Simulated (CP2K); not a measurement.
# C5H12O (2-pentanol), step by step

We compute a structure relaxation (DFTB3-DIAG-D3(BJ)), then vibrational wavenumbers of C5H12O (2-pentanol). 

The results are computed with CP2K 2026.2.

1 further run of the same task is left out (set aside as unsound or not needed).

### Step 1. The structure to begin with

C5H12O: 18 atoms, total charge 0, spin state singlet. As SMILES, `CCCC(C)O`. Geometry: relaxed at GFN2-xTB. This is one conformer, not always the lowest. The run starts from this shape.

Some bond lengths: C1–C2 1.524 Å, C2–C3 1.526 Å, C3–C4 1.534 Å, C4–C5 1.524 Å, C4–O6 1.416 Å, C1–H7 1.087 Å, C1–H8 1.088 Å, C1–H9 1.088 Å, C2–H10 1.093 Å, C2–H11 1.091 Å, C3–H12 1.092 Å, C3–H13 1.095 Å, C4–H14 1.105 Å, C5–H15 1.086 Å, C5–H16 1.087 Å, C5–H17 1.085 Å. Some angles: C1–C2–C3 111.4°, C2–C3–C4 113.6°, C3–C4–C5 112.6°, C3–C4–O6 110.8°, C5–C4–O6 106.6°, C1–C2–H10 109.5°, C1–C2–H11 109.1°, C3–C2–H10 109.2°, C3–C2–H11 109.8°, C2–C1–H7 110.6°.

### Step 2. A structure relaxation at DFTB3-DIAG-D3(BJ) (run 1)

mol.inp reads:

```
&global
  project mol
  run_type GEO_OPT
  print_level LOW
&end global
&force_eval
  method QS
  &dft
    &qs
      method DFTB
      eps_default 1.0E-10
      &dftb
        self_consistent T
        diagonal_dftb3 T
        hb_sr_gamma T
        dispersion T
        &parameter
          param_file_path DFTB/scc
          param_file_name scc_parameter
          uff_force_field uff_table
          dispersion_type D3(BJ)
          dispersion_parameter_file dftd3.dat
          d3bj_scaling 1.0 0.5719 0.5883 3.6017
        &end parameter
      &end dftb
    &end qs
    &poisson
      periodic NONE
      poisson_solver ANALYTIC
    &end poisson
    &scf
      scf_guess ATOMIC
      eps_scf 1.0E-07
      max_scf 100
      added_mos 2
      &diagonalization
        algorithm STANDARD
      &end diagonalization
      &mixing
        method BROYDEN_MIXING
        alpha 0.4
        nbuffer 8
      &end mixing
      &smear ON
        method FERMI_DIRAC
        electronic_temperature [K] 300
      &end smear
    &end scf
    &print
      &moments
        periodic F
        reference COM
        max_moment 1
      &end moments
      &mulliken OFF
      &end mulliken
      &hirshfeld OFF
      &end hirshfeld
    &end print
  &end dft
  &subsys
    &cell
      abc 20.4 22.1 18.9
      periodic NONE
    &end cell
    &coord
      SCALED T
      C    0.42819142   0.60861448   0.49797275
      C    0.44632181   0.54545113   0.52376746
      C    0.49731103   0.51605249   0.47572090
      C    0.52100368   0.45415747   0.50217434
      C    0.46794583   0.40574615   0.49783360
      O    0.57427917   0.43313348   0.46088492
      H    0.39202721   0.62906923   0.53280926
      H    0.47119240   0.63770995   0.49667698
      H    0.40771789   0.60653439   0.44488968
      H    0.46581397   0.54829412   0.57752143
      H    0.40224730   0.51754615   0.52546005
      H    0.47731397   0.51070045   0.42247857
      H    0.53977083   0.54622127   0.47194259
      H    0.53694681   0.45875973   0.55777169
      H    0.48884485   0.36229005   0.51243307
      H    0.44970711   0.40261493   0.44394524
      H    0.42773750   0.41616833   0.53340608
      H    0.60797279   0.46366742   0.46015476
    &end coord
    &kind C
      dftb3_param -0.1492
    &end kind
    &kind O
      dftb3_param -0.1575
    &end kind
    &kind H
      dftb3_param -0.1857
    &end kind
  &end subsys
&end force_eval
&motion
  &geo_opt
    optimizer BFGS
    max_iter 100
    max_force 1.0E-04
    rms_force 6.7E-05
  &end geo_opt
  &print
    &trajectory
      &each
        geo_opt 1
      &end each
    &end trajectory
    &forces ON
      &each
        geo_opt 1
      &end each
    &end forces
    &restart OFF
    &end restart
    &restart_history OFF
    &end restart_history
  &end print
&end motion
```

Started as:

```
$ OMP_NUM_THREADS=1 cp2k.psmp -i mol.inp > mol.out 2>&1
```

Output:

```text
CP2K| version string:                                       CP2K version 2026.2
[...]
 GLOBAL| Method name                                                        CP2K
[...]
 GLOBAL| Run type                                                        GEO_OPT
[...]
 *** WARNING in qs_kind_types.F:2297 :: Information provided in the input ***
 *** file regarding BASIS for KIND <C> will be ignored!                   ***
 *** WARNING in qs_kind_types.F:2297 :: Information provided in the input ***
 *** file regarding BASIS for KIND <O> will be ignored!                   ***
 *** WARNING in qs_kind_types.F:2297 :: Information provided in the input ***
 *** file regarding BASIS for KIND <H> will be ignored!                   ***
[...]
                             - Atoms:                                         18
[...]
                             - Spherical basis functions:                     36
[...]
 Number of electrons:                                                         38
[...]
     1 NoMix/Diag. 0.40E+00    0.0     1.19844095       -12.7107457897 -1.27E+01
[...]
  *** SCF run converged in    43 steps ***
[...]
 ENERGY| Total FORCE_EVAL ( QS ) energy [hartree]            -16.464480046615051
[...]
 OPT| Step number                                                              0
[...]
 OPT| Total energy [hartree]                                      -16.4644800466
[...]
 OPT| Step number                                                             20
[...]
 OPT| Total energy [hartree]                                      -16.4666375642
[...]
 OPT| Step number                                                             21
[...]
 OPT| Total energy [hartree]                                      -16.4666378550
[...]
 ***                    GEOMETRY OPTIMIZATION COMPLETED                      ***
[...]
    17 NoMix/Diag. 0.40E+00    0.0     0.00000009       -16.4666378550  3.55E-15
  *** SCF run converged in    17 steps ***
[...]
  Fermi energy:                                                 0.20734599887095
[...]
 TB_DIPOLE| Moment [Debye]         -0.33393936       1.38584585       0.57188212
 TB_DIPOLE| Derivative [a.u.]       0.00000000       0.00000000       0.00000000
 ENERGY| Total FORCE_EVAL ( QS ) energy [hartree]            -16.466637854994929
[...]
```

Run time: 5.1 s. Hardware: 1 thread of Intel Xeon Platinum 8259CL at 2.50GHz (Skylake/Cascade Lake), shared host; peak memory 0.19 GiB.

Steps, from the record of the run:

```
step  energy from the first frame kept (eV)  largest force (eV/Å)
   1                                 0.0000                0.5735
   2                                -0.0044                0.4287
   3                                -0.0133                0.1041
   4                                -0.0140                0.0550
   5                                -0.0148                0.0535
   6                                -0.0152                0.0714
   7                                -0.0154                0.0676
   8                                -0.0156                0.0196
   9                                -0.0157                0.0311
  10                                -0.0158                0.0412
  11                                -0.0159                0.0404
  12                                -0.0160                0.0167
  13                                -0.0160                0.0090
  14                                -0.0161                0.0185
  15                                -0.0161                0.0237
  16                                -0.0162                0.0217
  17                                -0.0162                0.0096
  18                                -0.0162                0.0062
  19                                -0.0162                0.0095
  20                                -0.0162                0.0081
  21                                -0.0162                0.0058
  22                                -0.0162                0.0058
```

After the run. Some bond lengths: C1–C2 1.510 Å, C2–C3 1.516 Å, C3–C4 1.524 Å, C4–C5 1.512 Å, C4–O6 1.449 Å, C1–H7 1.095 Å, C1–H8 1.096 Å, C1–H9 1.095 Å, C2–H10 1.106 Å, C2–H11 1.105 Å, C3–H12 1.104 Å, C3–H13 1.106 Å, C4–H14 1.128 Å, C5–H15 1.094 Å, C5–H16 1.094 Å, C5–H17 1.094 Å. Some angles: C1–C2–C3 111.8°, C2–C3–C4 112.6°, C3–C4–C5 113.1°, C3–C4–O6 109.3°, C5–C4–O6 107.8°, C1–C2–H10 109.7°, C1–C2–H11 109.5°, C3–C2–H10 109.5°, C3–C2–H11 109.8°, C2–C1–H7 110.8°.

### Step 3. The harmonic vibrations at DFTB3-DIAG-D3(BJ) (run 2)

qs.inp reads:

```
&FORCE_EVAL
    METHOD Quickstep
    &DFT
        &QS
            METHOD DFTB
            EPS_DEFAULT 1.0E-10
            &DFTB
                SELF_CONSISTENT T
                DIAGONAL_DFTB3 T
                HB_SR_GAMMA T
                DISPERSION T
                &PARAMETER
                    PARAM_FILE_PATH DFTB/scc
                    PARAM_FILE_NAME scc_parameter
                    UFF_FORCE_FIELD uff_table
                    DISPERSION_TYPE D3(BJ)
                    DISPERSION_PARAMETER_FILE dftd3.dat
                    D3BJ_SCALING 1.0 0.5719 0.5883 3.6017
                &END PARAMETER
            &END DFTB
        &END QS
        &POISSON
            PERIODIC NONE
            POISSON_SOLVER ANALYTIC
        &END POISSON
        &SCF
            SCF_GUESS ATOMIC
            EPS_SCF 1.0E-08
            MAX_SCF 100
            ADDED_MOS 2
            &DIAGONALIZATION
                ALGORITHM STANDARD
            &END DIAGONALIZATION
            &MIXING
                METHOD BROYDEN_MIXING
                ALPHA 0.4
                NBUFFER 8
            &END MIXING
            &SMEAR ON
                METHOD FERMI_DIRAC
                ELECTRONIC_TEMPERATURE [K] 300
            &END SMEAR
        &END SCF
        &PRINT
            &MOMENTS
                PERIODIC F
                REFERENCE COM
                MAX_MOMENT 1
            &END MOMENTS
            &MULLIKEN OFF
            &END MULLIKEN
            &HIRSHFELD OFF
            &END HIRSHFELD
        &END PRINT
    &END DFT
    &SUBSYS
        &CELL
            ABC 20.4 22.1 19
            PERIODIC NONE
        &END CELL
        &COORD
            SCALED T
            C    0.42857863   0.60725860   0.49850900
            C    0.44735358   0.54476009   0.52344526
            C    0.49848363   0.51604380   0.47611968
            C    0.52074054   0.45428579   0.50265153
            C    0.46753426   0.40674733   0.49873189
            O    0.57547284   0.43346303   0.46047611
            H    0.39181466   0.62736167   0.53337968
            H    0.47136230   0.63720742   0.49745537
            H    0.40810343   0.60557548   0.44524768
            H    0.46642652   0.54727529   0.57785574
            H    0.40322588   0.51582769   0.52545168
            H    0.47902804   0.51173787   0.42214426
            H    0.54160240   0.54624186   0.47266605
            H    0.53771907   0.45894597   0.55889584
            H    0.48692647   0.36279258   0.51504258
            H    0.44917613   0.40246652   0.44483779
            H    0.42642623   0.41840810   0.53316047
            H    0.60818534   0.46560471   0.45912184
        &END COORD
        &KIND C
            DFTB3_PARAM -0.1492
        &END KIND
        &KIND O
            DFTB3_PARAM -0.1575
        &END KIND
        &KIND H
            DFTB3_PARAM -0.1857
        &END KIND
    &END SUBSYS
&END FORCE_EVAL

&VIBRATIONAL_ANALYSIS
    DX 0.005
    INTENSITIES T
    NPROC_REP 1
    &PRINT
        &PROGRAM_RUN_INFO ON
        &END PROGRAM_RUN_INFO
    &END PRINT
&END VIBRATIONAL_ANALYSIS

&GLOBAL
    PROJECT qs
    RUN_TYPE VIBRATIONAL_ANALYSIS
    PRINT_LEVEL LOW
&END GLOBAL
```

Started as:

```
$ OMP_NUM_THREADS=1 cp2k.psmp -i qs.inp > qs.out 2>&1
```

Output:

```text
CP2K| version string:                                       CP2K version 2026.2
[...]
 GLOBAL| Method name                                                        CP2K
[...]
 GLOBAL| Run type                                           VIBRATIONAL_ANALYSIS
[...]
 *** WARNING in qs_kind_types.F:2297 :: Information provided in the input ***
 *** file regarding BASIS for KIND <C> will be ignored!                   ***
 *** WARNING in qs_kind_types.F:2297 :: Information provided in the input ***
 *** file regarding BASIS for KIND <O> will be ignored!                   ***
 *** WARNING in qs_kind_types.F:2297 :: Information provided in the input ***
 *** file regarding BASIS for KIND <H> will be ignored!                   ***
[...]
                             - Atoms:                                         18
[...]
                             - Spherical basis functions:                     36
[...]
  Dipole moment [Debye]
    X=   -0.33467638 Y=    1.38566397 Z=    0.56763811     Total=     1.53436825
 VIB| REPLICA Nr.    1- Energy and Forces for particle:   15  coordinate: X + DX
[...]
 VIB|Frequency (cm^-1)  6.7958367415E+01    9.4748167835E+01    1.8762220605E+02
 VIB|IR int (KM/Mole)   1.0263136173E-01    4.0243271030E-01    3.5472865802E-01
[...]
 VIB|Frequency (cm^-1)  2.9923098613E+03    3.0789967134E+03    3.0849961216E+03
 VIB|IR int (KM/Mole)   7.9779340084E+01    3.4417046030E+01    3.0965296501E+01
[...]
 VIB|Frequency (cm^-1)  3.0967672653E+03    3.1025513520E+03    3.7370539624E+03
 VIB|IR int (KM/Mole)   2.2123605320E+01    2.0602125592E+01    1.3050334800E+01
[...]
```

Run time: 20 s. Hardware: 1 thread of Intel Xeon Platinum 8259CL at 2.50GHz (Skylake/Cascade Lake), shared host; peak memory 0.21 GiB.

### Step 4. Outcome

```
                                                           quantity          value
                  run 1, DFTB3-DIAG-D3(BJ): total energy at the end   -16.46664 Eh
run 1, DFTB3-DIAG-D3(BJ): dipole moment (from atomic charges alone)         1.54 D
                        run 1, DFTB3-DIAG-D3(BJ): dispersion energy  -40.18 kJ/mol
               run 2, DFTB3-DIAG-D3(BJ): lowest harmonic wavenumber        68 cm⁻¹
              run 2, DFTB3-DIAG-D3(BJ): highest harmonic wavenumber      3737 cm⁻¹
                        run 2, DFTB3-DIAG-D3(BJ): zero-point energy   428.6 kJ/mol
```

**Reading.** The dipole (run 1, DFTB3-DIAG-D3(BJ)) comes from point charges on the atoms alone, without atomic dipoles, so it is partial. The optimisation (run 1, DFTB3-DIAG-D3(BJ)) took 21 steps and changed the energy by -0.059 eV. All 48 modes (run 2, DFTB3-DIAG-D3(BJ)) are real, so the shape is a minimum at this level.
